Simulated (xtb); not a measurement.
C₂H₅O₂ (SMILES CC(O)=[OH+]), charge +1, singlet, geometry from GFN2-xTB. Base run: GFN1-xTB (xtb).

xtb was given this input:
```
$ xtb mol.xyz --gfn 1 --chrg 1 --uhf 0 --json

# file mol.xyz
9

C     -0.05075687     0.03312616    -0.00106988
O      0.11377432     1.30478316    -0.05777828
O     -1.23877575    -0.41055690     0.02708311
H     -1.95695509     0.25637179     0.00329567
C      1.04903561    -0.93384435     0.03298616
H      2.03083415    -0.46821058     0.00540150
H      0.96274621    -1.55815232     0.92681972
H      0.94995395    -1.63357894    -0.80169884
H      1.02375979     1.65406907    -0.07975445
```

Each row names what was changed in the base input (with any setting that the change needs).

```tsv
change	ΔE vs base (eV)	SCF cycles
base	0.00	10
charge = 2; multiplicity = 4	31.51	19
charge = 1; multiplicity = 5	17.66	18
charge = 0; multiplicity = 2	-10.36	9
charge = 1; multiplicity = 3	6.69	10
charge = 3; multiplicity = 1	56.42	20
charge = 2; multiplicity = 2	24.44	15
```

All states are at the same geometry, so the differences are vertical. In GFN-xTB differences between charges lack an empirical shift and aren't ionisation energies, and spin states lack spin polarisation.
